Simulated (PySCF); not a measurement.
## Identify the compound

The spectra below were simulated for a compound C4H8F2.

1H NMR (400 MHz, computed): δ 4.88 (m, 2H), 1.19 (m, 6H).

13C{1H} NMR (computed): δ 97.2 (CH, m, 2C), 19.3 (CH3, m, 2C).

- PBE0/pcSseg-1 with gauge-including orbitals
- couplings computed with B3LYP/pcJ-1 (spin–dipole term only in couplings to heteroatoms)
- geometry from GFN2-xTB
- run in PySCF 2.14.0 with density-fitted response routines
- isolated molecule, no relativistic terms, fast rotation and ring inversion assumed for equivalent nuclei, a single conformation

References, each an isolated molecule treated in the same way: 1H and 13C against TMS.

Task: Propose a structure and justify it.

Result: 
- Rings plus π bonds: 0.
- 2 carbon signals for 4 carbons: some carbons are equivalent by symmetry or fast rotation.
- Carbon types of the structure: 2 × CH, 2 × CH3, which accounts for all hydrogens.
- δC 97.2: sp3 CH bonded to F; deshielded by the electronegative neighbour.
- δC 19.3: methyl carbon; a saturated carbon with 1 carbon neighbour and no heteroatom attached.
- δH 4.88: hydrogen on an sp3 CH bonded to F; its carbon carries F, hence the downfield position.
- δH 1.19: hydrogen on a methyl carbon.

These data were computed for `InChI=1S/C4H8F2/c1-3(5)4(2)6/h3-4H,1-2H3/t3-,4-/m1/s1`.

The shifts were computed for this structure.

Common functionals overestimate the size of one-bond C–F couplings by tens of Hz; these are unscaled. Splittings below 1 Hz are ignored in the labels, and close J values are merged. Couplings among chemically equivalent protons are left out too, so labels in AA′BB′ or AA′XX′ sets are apparent multiplicities. Unscaled 3J(H,H) at this level run about 10 % above measured values. Shifts are as computed. Against solution values, carbons near 30 ppm lie about +3 ppm off and those near 130 ppm about +5 ppm. Of 1211 compounds with measured shifts, 218 miss one by over three times the rms of a fit or turn the order of signals round; such compounds aren't used in these exercises. 3J across rotatable bonds or in flexible rings reflects this conformer alone.

Wall-clock times with 14 atoms in the input: PBE0/pcSseg-1 NMR shielding, 13 s; B3LYP/pcJ-1 indirect spin-spin coupling, 32 s. They ran on one thread (processor not recorded). The times give a sense of scale, and aren't a controlled comparison.
